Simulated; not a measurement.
Input (CCSD(T)/STO-3G):

Input:
```yaml
crystal:
  periodic: [false, false, false]
  atoms:
    - {symbol: C, position_ang: [0.05642585, 0.73130304, -0.13077437]}
    - {symbol: C, position_ang: [1.52312736, 0.67639230, 0.04806753]}
    - {symbol: Cl, position_ang: [-0.86834479, -0.70435064, 0.04930713]}
    - {symbol: H, position_ang: [-0.46096356, 1.53945918, -0.62387398]}
    - {symbol: H, position_ang: [1.93775869, 1.68571894, 0.03825061]}
    - {symbol: H, position_ang: [1.79264150, 0.19872643, 0.99385005]}
    - {symbol: H, position_ang: [2.01510562, 0.10388438, -0.75020696]}
basis:
  gaussian:
    orbitals: STO-3G
magnetization: {spin_polarized: true, initial_magnetization: 1}
correlation: {method: ccsd_t, electrons: outside_noble_gas}
```

End of the output:

```
7 core orbitals not correlated
reference -14467.39931015 eV, -531.6671182927 hartree; 10, 9 occupied and 6, 7 virtual orbitals, 288 factors
second order -2.58366162 eV of doubles, -0.00000000 eV of singles
coupled cluster: 0.05 GiB planned
cycle   1  -3.18816265 eV  change   -6.0e-1 eV  update   6.1e-2
cycle   2  -3.50647973 eV  change   -3.2e-1 eV  update   2.6e-2
cycle   3  -3.53748401 eV  change   -3.1e-2 eV  update   7.5e-3
cycle   4  -3.53945003 eV  change   -2.0e-3 eV  update   2.9e-3
cycle   5  -3.54037703 eV  change   -9.3e-4 eV  update   9.4e-4
cycle   6  -3.54048411 eV  change   -1.1e-4 eV  update   3.2e-4
cycle   7  -3.54050414 eV  change   -2.0e-5 eV  update   1.2e-4
cycle   8  -3.54056768 eV  change   -6.4e-5 eV  update   4.6e-5
cycle   9  -3.54057119 eV  change   -3.5e-6 eV  update   1.4e-5
perturbative correction -0.02964743 eV, -0.0010895228 hartree
Total energy: -14470.96952877 eV, -531.7983214070 hartree
```

It need not be the lowest isomer of its formula.
